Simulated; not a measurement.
The structure below was handed to an optimiser as a first guess. LiH, multiplicity 3.

```xyz
2

Li     0.3722     0.1020    -0.5640
H     -0.3722    -0.1020     0.5640
```
Charge 0, spin multiplicity 3.

### Question
What does the optimisation end at, by r2SCANh/def2-TZVP, unrestricted?

### Answer
After 15 energy evaluations the energy has fallen by 29.6 kcal/mol and it ends as separated Li + H (closest contact Li1···H2 5.7 Å), SMILES [H].[Li]. Against the intended bonding: No longer counted as bonds: Li1–H2 (1.37 → 5.72 Å). The end point (C∞v): shallow minimum of a very loose contact (lowest mode 24 cm⁻¹).

Final geometry:
```xyz
2

Li     1.5565     0.4266    -2.3587
H     -1.5565    -0.4266     2.3587
```

At this level the state lies 54.3 kcal/mol above the end found at multiplicity 1. At the end point <S²> = 2.00. Which piece holds the spin is not read from the run. Distances between the pieces and their soft modes are only loosely converged. Bonds are judged by distance (1.2 times the sum of covalent radii, 1.32 for bridging hydrogen, 1.5 where pieces are held stiffly; atoms across a flat four-ring of two O, N, S or halogen bridges, and doubly bridged s-block atoms, are not joined).
